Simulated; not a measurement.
A run for the program: R-B3LYP/def2-TZVPPD on CH4O (SMILES CO) with ghost functions, monomers drawn apart or pushed together. Files ending in .json are basis or fitting sets from the Basis Set Exchange.

Input:
```yaml
crystal:
  periodic: [false, false, false]
  atoms:
    - {symbol: C, position_ang: [0.33690447, -0.27052916, -0.27642208]}
    - {symbol: O, position_ang: [0.52992809, 0.78422274, 0.65793276]}
    - {symbol: H, position_ang: [-0.21442391, -1.10856820, 0.16176226]}
    - {symbol: H, position_ang: [1.32677896, -0.62096859, -0.56477889]}
    - {symbol: H, position_ang: [-0.18588020, 0.07090175, -1.17587299]}
    - {symbol: H, position_ang: [-0.33089921, 1.10811658, 0.94282948]}
basis:
  gaussian:
    orbitals: def2-TZVPPD.json
    ghost_atoms:
      - {symbol: C, position_ang: [1.27523169, 0.30220177, 4.48461910]}
      - {symbol: Si, position_ang: [-0.44449800, -0.34987389, 4.14234612]}
      - {symbol: H, position_ang: [1.74346469, 0.60843298, 3.54886416]}
      - {symbol: H, position_ang: [1.89501270, -0.46550438, 4.95172974]}
      - {symbol: H, position_ang: [1.24059503, 1.16221270, 5.15597091]}
      - {symbol: H, position_ang: [-1.29775909, 0.69253817, 3.51187716]}
      - {symbol: H, position_ang: [-1.11841827, -0.76296545, 5.39936534]}
      - {symbol: H, position_ang: [-0.41311933, -1.52317857, 3.23648600]}
hamiltonian:
  xc: {name: B3LYP}
scf: {lower_state_search: off}
```

Task: What total energy does the run end on?

Result: -115.7805 hartree.

Task: How many basis functions does it have, and what does it roughly cost on one machine?

Result: 332 functions; about 6 core-seconds (a rough figure).
